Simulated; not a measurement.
## A basis-limit estimate, worked out

The pair of CH3F (SMILES CF, atoms 1–5) and OCS (SMILES O=C=S, atoms 6–8), both closed shells, in one local arrangement (a lower one may exist), relaxed at PBE0-D4/def2-TZVP:

```json
{"atom": "C1", "x (Å)": "-0.0299", "y (Å)": "0.0600", "z (Å)": "-1.4889"}
{"atom": "F2", "x (Å)": "0.2917", "y (Å)": "0.9065", "z (Å)": "-0.4497"}
{"atom": "H3", "x (Å)": "-0.8401", "y (Å)": "0.5046", "z (Å)": "-2.0706"}
{"atom": "H4", "x (Å)": "-0.3483", "y (Å)": "-0.8999", "z (Å)": "-1.0771"}
{"atom": "H5", "x (Å)": "0.8509", "y (Å)": "-0.0776", "z (Å)": "-2.1197"}
{"atom": "O6", "x (Å)": "0.4306", "y (Å)": "1.0196", "z (Å)": "2.7011"}
{"atom": "C7", "x (Å)": "0.0687", "y (Å)": "-0.0369", "z (Å)": "2.4256"}
{"atom": "S8", "x (Å)": "-0.4235", "y (Å)": "-1.4764", "z (Å)": "2.0793"}
```

Both fragments are computed in the basis of the whole pair.

Computed with an electronic-structure code (basis: def2-TZVPPD and def2-QZVPPD); correlated methods freeze the cores.

Energies in eV:

| quantity | pair | first fragment | second fragment |
| --- | --- | --- | --- |
| Hartree–Fock, triple zeta (X = 3) | -17672.26993 | -3785.18884 | -13887.08895 |
| Hartree–Fock, quadruple zeta (X = 4) | -17672.84179 | -3785.34888 | -13887.50066 |
| MP2 correlation, X = 3 | -26.76646 | -11.84195 | -14.85713 |
| MP2 correlation, X = 4 | -28.77569 | -12.76254 | -15.94052 |
| CCSD(T) correlation, X = 3 | -28.52463 | -12.65843 | -15.80204 |

Question: Work out the interaction energy at the basis limit: extrapolate Hartree–Fock as E(X) = E∞ + A exp(−7.88 √X) and the MP2 correlation as E(X) = E∞ + B X^−2.97 (the exponents that Neese and Valeev fitted for def2-TZVPP and QZVPP, reused here for the diffuse sets), then add CCSD(T) − MP2 in triple zeta.

Answer: Each step is linear, so take the differences first (pair − first fragment − second fragment): Hartree–Fock 0.00786 (X = 3) and 0.00775 (X = 4); MP2 correlation -0.06738 and -0.07263; CCSD(T) correlation -0.06416.
Two points give E∞ = E(4) + w [E(4) − E(3)], with w = 1/(exp(7.88 (2 − √3)) − 1) = 0.1377 for Hartree–Fock and w = 1/((4/3)^2.97 − 1) = 0.7407 for the correlation.
Hartree–Fock: 0.00775 + 0.1377 × (-0.00011) = 0.0077 eV.
MP2 correlation: -0.07263 + 0.7407 × (-0.00525) = -0.0765 eV.
CCSD(T) − MP2: -0.06416 − (-0.06738) = 0.0032 eV.
Sum: 0.0077 + (-0.0765) + 0.0032 = -0.0656 eV, or -1.51 kcal/mol. Plain CCSD(T) in triple zeta gives -0.0563 eV, so the larger basis shifts the result by -0.0093 eV.

The T1 diagnostic stays at or below 0.020.

For scale, one of the runs: CCSD(T)/def2-TZVPPD, 256 basis functions, launched by `dft run in.yaml --threads 4 --pin off --events-out ev --progress --plain --max-ram 9574MiB`. The run took 2.6 min on 4 CPU threads of an Arm Neoverse V1 (shared host), with 5.9 GiB of host memory at its peak.
